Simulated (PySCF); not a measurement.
**Solver options tried on Si2⁺**

The same problem is solved with other solver options, one edit a run.

Computed with PySCF 2.14.0. Level: each script names its method and basis.

7 further runs of the same task are left out: 7 that didn't finish.

## (1) Where the work starts

Si2⁺: 2 atoms, charge 1, spin multiplicity 2.

Bond lengths: Si1–Si2 2.330 Å.

## (2) The base run

The input, input.py:

```python
from pyscf import gto, scf, cc

mol = gto.M(
    atom='Si 0 0 0; Si 0 0 2.33',
    basis='def2-svpd',
    charge=1,
    spin=1,
    symmetry=True,
    verbose=3,
)
mf = scf.UHF(mol)
mf.kernel()
mycc = cc.CCSD(mf, frozen=10)
mycc.kernel()
e = mycc.eaccsd(nroots=3)[0]
print('roots (eV) =', (e*27.211386).round(3))
mf.dip_moment()
print('orbital energies (hartree):', [e[max(0, n-3):n+3].round(4) for e, n in zip(mf.mo_energy, mol.nelec)])
```

Launch:

```
$ OMP_NUM_THREADS=1 python input.py
```

The log of this run is left out.

In short: E(SCF) = -577.301279 Eh, E(CCSD) − E(SCF) = -0.13767 Eh, ⟨S²⟩ = 1.856, attachment roots -8.093, -7.662, -7.662 eV.

⟨S²⟩ = 1.86 against 0.75 for a pure state: the determinant is spin-contaminated. The bond length is a typed value, not an optimised one. Positive EA roots mean that the added electron is unbound. The dipole of an ion depends on the origin.

## (3) Initial guess chk

Run 1 changes initial guess: minao → chk.

input.py: that of step 2 with these lines changed.

```diff
@@ -11,2 +11,3 @@
 mf = scf.UHF(mol)
+mf.init_guess = 'chk'
 mf.kernel()
```

Launch:

```
$ OMP_NUM_THREADS=1 python input.py
```

Log:

```text
converged SCF energy = -577.301279322075  <S^2> = 1.8562017  2S+1 = 2.9025517
E(UCCSD) = -577.438950448797  E_corr = -0.1376711267216237
roots (eV) = [-8.093 -7.662 -7.662]

WARN: System has nonzero charge 1; the dipole moment is origin-dependent.
Location of origin: [0. 0. 0.]

Dipole moment(X, Y, Z, Debye):  0.00000,  0.00000,  5.59573
orbital energies (hartree): [array([-0.6904, -0.5373, -0.5373, -0.2453, -0.2036, -0.2036]), array([-0.8804, -0.7227, -0.5799, -0.2194, -0.2194, -0.1365])]
```

Run time: 2.3 s. Hardware: 1 thread of Arm Neoverse V2, shared host.

This run: E(SCF) = -577.301279 Eh (no change), E(CCSD) − E(SCF) = -0.13767 Eh, ⟨S²⟩ = 1.856, attachment roots -8.093, -7.662, -7.662 eV.

## (4) Point-group symmetry off

Run 2 changes point-group symmetry: on → off.

input.py: that of step 2 with these lines changed.

```diff
@@ -7,3 +7,2 @@
     spin=1,
-    symmetry=True,
     verbose=3,
```

Launch:

```
$ OMP_NUM_THREADS=1 python input.py
```

Log:

```text
WARN: HOMO -0.131794189532521 >= LUMO -0.131794189532521

converged SCF energy = -577.283860294726  <S^2> = 0.75895772  2S+1 = 2.0089378
E(UCCSD) = -577.4338539011623  E_corr = -0.1499936064360452
roots (eV) = [-8.342 -8.101 -7.684]

WARN: System has nonzero charge 1; the dipole moment is origin-dependent.
Location of origin: [0. 0. 0.]

Dipole moment(X, Y, Z, Debye):  0.00000, -0.00000,  5.59573
orbital energies (hartree): [array([-0.7176, -0.5377, -0.5267, -0.269 , -0.2016, -0.1562]), array([-0.883 , -0.6928, -0.5247, -0.2572, -0.2256, -0.1511])]
```

Wall time 2.3 s (1 thread of Arm Neoverse V2, shared host).

This run: E(SCF) = -577.283860 Eh (+0.4740 eV from the base), E(CCSD) − E(SCF) = -0.14999 Eh, ⟨S²⟩ = 0.759, attachment roots -8.342, -8.101, -7.684 eV.

## (5) Smearing width 0.2 hartree

Run 3 changes smearing width: none → 0.2 hartree; step after the SCF: eomea → none.

The input, input.py:

```python
from pyscf import gto, scf

mol = gto.M(
    atom='Si 0 0 0; Si 0 0 2.33',
    basis='def2-svpd',
    charge=1,
    spin=1,
    symmetry=True,
    verbose=3,
)
mf = scf.UHF(mol)
mf = scf.addons.smearing_(mf, sigma=0.2, method='fermi')
mf.kernel()
mf.dip_moment()
print('orbital energies (hartree):', [e[max(0, n-3):n+3].round(4) for e, n in zip(mf.mo_energy, mol.nelec)])
```

Launch:

```
$ OMP_NUM_THREADS=1 python input.py
```

Log:

```text
converged SCF energy = -575.803895994969  <S^2> = -2.2026825e-13  2S+1 = 1

WARN: System has nonzero charge 1; the dipole moment is origin-dependent.
Location of origin: [0. 0. 0.]

Dipole moment(X, Y, Z, Debye):  0.00000,  0.00000,  5.59573
orbital energies (hartree): [array([-0.6908, -0.4532, -0.4278, -0.4278, -0.2834, -0.2834]), array([-0.9704, -0.6908, -0.4532, -0.4278, -0.4278, -0.2834])]
```

Wall time 0.68 s (1 thread of Arm Neoverse V2, shared host).

The smearing width (0.2 hartree) was meant as a poor choice, so the numbers below may not describe Si2⁺ as the base run means it. Outcome: E(SCF) = -575.803896 Eh, ⟨S²⟩ = 0.000.

Smearing with one chemical potential does not keep the typed spin. The energy is that at the smeared occupations, without the entropy term. Smearing with one chemical potential need not keep the typed spin, and ⟨S²⟩ has no meaning at fractional occupations. Both spins end with the same levels: the smearing has lost the typed open shell.

## (6) All runs together

```csv
run,E(SCF) (hartree),from base (eV),"gap, α spin (eV)",after the SCF
base,-577.301279,0,7.95,"CCSD correlation -3.746 eV, core frozen, first root -8.09 eV"
initial guess chk,-577.301279,0.0000,7.95,"CCSD correlation -3.746 eV, core frozen, first root -8.09 eV"
point-group symmetry off,-577.283860,+0.4740,7.01,"CCSD correlation -4.082 eV, core frozen, first root -8.34 eV"
smearing width 0.2 hartree (poor choice),-575.803896,not comparable,n/a,n/a
```

Wall time on 1 thread of Arm Neoverse V2, shared host, start-up included: base 2.3 s; initial guess chk 2.3 s; point-group symmetry off 2.3 s; smearing width 0.2 hartree (poor choice) 0.68 s.

In words: No change of the SCF energy comes from initial guess chk. PySCF falls back to minao for a guess that it doesn't know or can't read, so that run repeats the base. With point-group symmetry off the SCF ends in another solution, 0.47 eV higher: the path to self-consistency decides the state here. Rows marked «poor choice» come from settings spoiled on purpose.
